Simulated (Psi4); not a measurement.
# MP2/cc-pVDZ (density fitting, density fitting for correlation, sweep point 7) run of C3H5N (propanenitrile)

What is the vertical electron affinity of C3H5N (propanenitrile) at MP2/cc-pVDZ (density fitting, density fitting for correlation, sweep point 7)? Input form: a Python script.

The results are computed with Psi4 1.11.

4 further runs of the same task are left out: 4 set aside as unsound or not needed.

## 1. Starting point

C3H5N has 9 atoms, charge 0, and is taken as a singlet. As SMILES, `CCC#N`. The coordinates come from a PBE0-D4/def2-TZVP relaxation.

Bond lengths: C1–C2 1.526 Å, C2–C3 1.455 Å, C3–N4 1.150 Å, C1–H5 1.091 Å, C1–H6 1.091 Å, C1–H7 1.091 Å, C2–H8 1.094 Å, C2–H9 1.094 Å. Some angles: C1–C2–C3 112.4°, C2–C3–N4 179.0°, C1–C2–H8 110.8°, C1–C2–H9 110.8°, C3–C2–H8 108.0°, C3–C2–H9 108.0°, C2–C1–H5 110.9°, C2–C1–H6 109.9°, C2–C1–H7 110.9°, H8–C2–H9 106.7°.

## 2. The energy at MP2/cc-pVDZ (density fitting, density fitting for correlation, sweep point 7)

The input, calc.py:

```python
import psi4

psi4.set_memory(1600000000)
psi4.set_num_threads(1)
psi4.core.set_output_file('c3h5n.out', False)

mol = psi4.geometry("""
C     -0.76823036     1.56461764    -0.82802130
C     -0.22134362    -0.60172659     0.99443058
C      1.85334890    -2.19119413     0.14199402
N      3.49682481    -3.42554434    -0.56122976
H     -1.28100755     0.84807129    -2.69097000
H     -2.33163858     2.70255402    -0.11381820
H      0.88076355     2.78224377    -1.04052100
H     -1.88825214    -1.80100348     1.22839757
H      0.25949719     0.12194403     2.86971920
units bohr
symmetry c1
""")

options = {'basis': 'cc-pVDZ', 'puream': True, 'scf_type': 'df', 'num_frozen_docc': 4, 'd_convergence': 1e-10, 'e_convergence': 1e-10}
psi4.set_options(options)

e_tot, wfn = psi4.energy('mp2', molecule=mol, return_wfn=True)
print(f'mp2 energy: {e_tot:.10f} Eh')
```

Started as:

```sh
$ python calc.py
```

c3h5n.out (excerpt; [...] marks lines left out):

```text
[...]
  Running in c1 symmetry.
[...]
  Nuclear repulsion =  103.356379188671085
[...]
  Multiplicity = 1
[...]
  Nalpha       = 15
  Nbeta        = 15
[...]
    Number of basis functions: 81
[...]
   @DF-RHF iter   1:  -170.86195117477584   -8.70091e-01   5.27019e-03 ADIIS/DIIS
[...]
   @DF-RHF iter  15:  -170.97540155288578   -1.13687e-13   9.67340e-11 DIIS
[...]
    Orbital Energies [Eh]
    ---------------------
    Doubly Occupied:
       1A    -15.570796     2A    -11.287822     3A    -11.274625
       4A    -11.253948     5A     -1.220669     6A     -1.084555
       7A     -0.912054     8A     -0.701273     9A     -0.656721
      10A     -0.589190    11A     -0.560399    12A     -0.539963
      13A     -0.537051    14A     -0.454568    15A     -0.453625
[...]
  @DF-RHF Final Energy:  -170.97540155288578
   => Energetics <=
    Nuclear Repulsion Energy =            103.3563791886710845
    One-Electron Energy =                -434.4690461341215268
    Two-Electron Energy =                 160.1372653925646432
    Total Energy =                       -170.9754015528857849
[...]
 Multipole Moments:
 ------------------------------------------------------------------------------------
     Multipole            Electronic (a.u.)      Nuclear  (a.u.)        Total (a.u.)
 ------------------------------------------------------------------------------------
 L = 1.  Multiply by 2.5417464519 to convert [e a0] to [Debye]
 Dipole X            :          3.4305308           -4.6427876           -1.2122568
 Dipole Y            :         -3.9495053            4.9268617            0.9773564
 Dipole Z            :          0.1387195            0.3020685            0.4407880
 Magnitude           :                                                    1.6183591
[...]
```

On the terminal:

```text
mp2 energy: -171.5390900979 Eh
```

Run time: 3.3 s. Hardware: 1 thread of Intel Xeon Platinum 8259CL at 2.50GHz (Skylake/Cascade Lake), shared host; peak memory 0.22 GiB.

## 3. The doublet anion, same level

The input, c3h5n.py:

```python
import psi4

psi4.set_memory(1600000000)
psi4.set_num_threads(1)
psi4.set_output_file('c3h5n.out', False)

molecule = psi4.geometry("""
-1 2
C     -0.76823036     1.56461764    -0.82802130
C     -0.22134362    -0.60172659     0.99443058
C      1.85334890    -2.19119413     0.14199402
N      3.49682481    -3.42554434    -0.56122976
H     -1.28100755     0.84807129    -2.69097000
H     -2.33163858     2.70255402    -0.11381820
H      0.88076355     2.78224377    -1.04052100
H     -1.88825214    -1.80100348     1.22839757
H      0.25949719     0.12194403     2.86971920
units au
symmetry c1
""")

options = {'reference': 'uhf', 'puream': True, 'scf_type': 'df', 'num_frozen_docc': 4, 'd_convergence': 1e-10, 'e_convergence': 1e-10, 'maxiter': 100}
psi4.set_options(options)

energy_value = psi4.energy('mp2/cc-pVDZ')
print(f'mp2/cc-pVDZ energy: {energy_value:.10f} Eh')
for k, v in sorted(psi4.core.scalar_variables().items()):
    print(f'{k:45s} {v:18.10f}')
```

Started as:

```sh
$ python c3h5n.py
```

c3h5n.out (excerpt; [...] marks lines left out):

```text
[...]
  Running in c1 symmetry.
[...]
  Nuclear repulsion =  103.356379188671085
[...]
  Multiplicity = 2
[...]
  Nalpha       = 16
  Nbeta        = 15
[...]
    Number of basis functions: 81
[...]
   @DF-UHF iter   1:  -170.60722670125142   -6.15366e-01   6.95922e-03 ADIIS/DIIS
[...]
   @DF-UHF iter  34:  -170.82846171972281   -2.55795e-13   7.03123e-11 DIIS
[...]
   @S^2 Observed:                7.599525967E-01
[...]
    Orbital Energies [Eh]
    ---------------------
    Alpha Occupied:
       1A    -15.366799     2A    -11.079814     3A    -11.065523
       4A    -11.040819     5A     -1.028866     6A     -0.876891
       7A     -0.710531     8A     -0.491593     9A     -0.442171
      10A     -0.388428    11A     -0.366705    12A     -0.332655
      13A     -0.330901    14A     -0.275005    15A     -0.258390
      16A      0.137607
    Alpha Virtual:
      17A      0.364131    18A      0.375829    19A      0.397117
      20A      0.400766    21A      0.413961    22A      0.474955
      23A      0.528760    24A      0.592565    25A      0.609119
[...]
  @DF-UHF Final Energy:  -170.82846171972281
   => Energetics <=
    Nuclear Repulsion Energy =            103.3563791886710845
    One-Electron Energy =                -440.5160561666383501
    Two-Electron Energy =                 166.3312152582444412
    Total Energy =                       -170.8284617197228101
  UHF NO Occupations:
  HONO-2 :   14  A 1.9994090
  HONO-1 :   15  A 1.9967380
[...]
 Multipole Moments:
 ------------------------------------------------------------------------------------
     Multipole            Electronic (a.u.)      Nuclear  (a.u.)        Total (a.u.)
 ------------------------------------------------------------------------------------
 L = 1.  Multiply by 2.5417464519 to convert [e a0] to [Debye]
 Dipole X            :          4.8635267           -4.6427876            0.2207391
 Dipole Y            :         -5.0965675            4.9268617           -0.1697058
 Dipole Z            :         -0.3929200            0.3020685           -0.0908516
 Magnitude           :                                                    0.2928820
[...]
```

The script printed:

```text
mp2/cc-pVDZ energy: -171.4152772176 Eh
CURRENT CORRELATION ENERGY                         -0.5868154979
CURRENT ENERGY                                   -171.4152772176
CURRENT REFERENCE ENERGY                         -170.8284617197
CUSTOM SCS-MP2 CORRELATION ENERGY                  -0.5732012007
CUSTOM SCS-MP2 TOTAL ENERGY                      -171.4016629204
DD SOLVATION ENERGY                                 0.0000000000
HF KINETIC ENERGY                                 171.1355296517
HF POTENTIAL ENERGY                              -341.9639913714
HF TOTAL ENERGY                                  -170.8284617197
HF VIRIAL RATIO                                     1.9982057032
MP2 CORRELATION ENERGY                             -0.5868154979
MP2 DOUBLES ENERGY                                 -0.5868154979
MP2 OPPOSITE-SPIN CORRELATION ENERGY               -0.4356877324
MP2 SAME-SPIN CORRELATION ENERGY                   -0.1511277655
MP2 SINGLES ENERGY                                 -0.0000000000
MP2 TOTAL ENERGY                                 -171.4152772176
NUCLEAR REPULSION ENERGY                          103.3563791887
ONE-ELECTRON ENERGY                              -440.5160561666
PCM POLARIZATION ENERGY                             0.0000000000
PE ENERGY                                           0.0000000000
SCF ITERATION ENERGY                             -170.8284617197
SCF ITERATIONS                                     34.0000000000
SCF TOTAL ENERGY                                 -170.8284617197
SCS-MP2 CORRELATION ENERGY                         -0.5732012007
SCS-MP2 TOTAL ENERGY                             -171.4016629204
TWO-ELECTRON ENERGY                               166.3312152582
```

It took 4.2 s on 1 thread of Intel Xeon Platinum 8259CL at 2.50GHz (Skylake/Cascade Lake), shared host; peak memory 0.22 GiB.

## 4. Summary of results

Level: MP2/cc-pVDZ (density fitting, density fitting for correlation, sweep point 7), 4 core orbitals frozen.

| quantity | value |
| --- | --- |
| singlet C3H5N: total energy | -171.53909 Eh |
| singlet C3H5N: HOMO energy (Hartree–Fock orbitals) | -12.34 eV |
| singlet C3H5N: LUMO energy (Hartree–Fock orbitals) | 4.23 eV |
| singlet C3H5N: HOMO–LUMO gap (Hartree–Fock orbitals) | 16.58 eV |
| singlet C3H5N: correlation energy (4 core orbitals frozen) | -563.7 mEh |
| doublet anion: total energy | -171.41528 Eh |
| doublet anion: HOMO energy (Hartree–Fock orbitals) (highest over α and β) | 3.74 eV |
| doublet anion: LUMO energy (Hartree–Fock orbitals) (lowest over α and β) | 9.69 eV |
| doublet anion: correlation energy (4 core orbitals frozen) | -586.8 mEh |
| doublet anion: ⟨S²⟩ of the reference determinant | 0.760 |
| vertical electron affinity (to the doublet anion) | -3.369 eV |

In words: The anion lies 3.37 eV (325 kJ/mol) above the neutral: the electron isn't bound at this level, and such a value depends on the basis. Without diffuse functions anions come out too high. The HOMO (doublet anion) lies at positive energy, 3.74 eV: the electron is unbound at this level or held by a compact basis; values depend on the basis.
